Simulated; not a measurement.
`CC(N)CO`. The species carries charge 0 and has multiplicity 1. The geometry is a stationary point of PBE0-D4/def2-TZVP. It is one conformer, not always the lowest.

```xyz
14

C    -1.053   -0.319   -0.957
C    -0.025    0.478   -0.177
N     1.316    0.090   -0.610
C    -0.103    0.192    1.319
O     0.241   -1.138    1.602
H    -0.923   -1.388   -0.778
H    -0.963   -0.133   -2.031
H    -2.065   -0.042   -0.654
H    -0.223    1.550   -0.326
H     2.008    0.765   -0.307
H     1.374    0.024   -1.617
H     0.562    0.892    1.852
H    -1.119    0.364    1.685
H     0.974   -1.333    1.000
```

What is the dipole moment at r2SCAN/def2-TZVPP? (Estimate.)

The calculation gave: 2.92 D, with components (0.59, 2.02, -2.02) D in this frame, pointing from negative to positive charge.

And with PBE, B3LYP, ωB97M-V? (Estimate.)

Computed: PBE 2.87 D, B3LYP 2.97 D, ωB97M-V 2.97 D.

Give the Mulliken charges with r2SCAN, PBE, ωB97M-V in def2-TZVPP. (Estimate.)

The calculation gave: 
```
atom  r2SCAN    PBE  ωB97M-V
  C1   -0.17  -0.26    -0.30
  C2    0.20   0.09     0.00
  N3   -0.44  -0.39    -0.34
  C4    0.17   0.05     0.03
  O5   -0.39  -0.33    -0.35
  H6    0.06   0.09     0.12
  H7    0.03   0.07     0.09
  H8    0.04   0.07     0.09
  H9    0.01   0.05     0.09
 H10    0.14   0.14     0.12
 H11    0.14   0.14     0.11
 H12    0.01   0.05     0.08
 H13    0.01   0.05     0.08
 H14    0.20   0.18     0.19
```

B3LYP here is the variant with VWN-RPA as its local correlation; programs differ in this.

Wall times of runs on this molecule (14 atoms): PBE0-D4/def2-TZVPP single point, 3.4 s; B97M-V/def2-TZVPP single point, 12 s; wB97M-V/def2-TZVPP single point, 14 s; PBE0-D4/def2-TZVP relaxation, 33 s; PBE0-D4/def2-TZVP vibrational analysis, 3.3 min. They ran on 4 threads of Arm Neoverse V2. The hosts were shared, and the program was a development build.
